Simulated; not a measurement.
We consider HgS (P3₂21, No. 154), described by r²SCAN (plane waves, PAW).

Numerical settings: plane-wave cutoff 560 eV, 12×12×4 k mesh (along the axes of the cell as run), Fermi–Dirac smearing 0.01 eV, scalar-relativistic PAW data made under PBE.

Shape and atoms are relaxed at each volume.

The direct gap at Γ against volume; x = 100 ln(V/25.337 Å³). One gap is withheld.

| V (Å³/atom) | x | gap (eV) |
|---|---|---|
| 24.323 | -4.08 | 1.811 |
| 24.830 | -2.02 | 1.885 |
| 25.337 | 0.00 | 1.955 |
| 25.844 | 1.98 | 2.020 |
| 26.350 | 3.92 | ? |

### Question
Fit a straight line to the rows shown, give the volume deformation potential and predict the withheld gap.

### Answer
Means of the 4 rows: x̄ = -1.030, ȳ = 1.9177 eV. Σ(x − x̄)(y − ȳ) = 0.7042 and Σ(x − x̄)² = 20.404, so the slope is 0.0345 eV per unit of x, and dE_g/d ln V = 3.5 eV. At x = 3.92: 1.9177 + (0.0345) × (3.92 − (-1.030)) = 2.088 eV. The run gives 2.081 eV, 0.007 eV below the line, as the curve bends the same way over all rows.

Spin–orbit coupling is not included.

Note: the volume lies 8 % above that of the published cell.
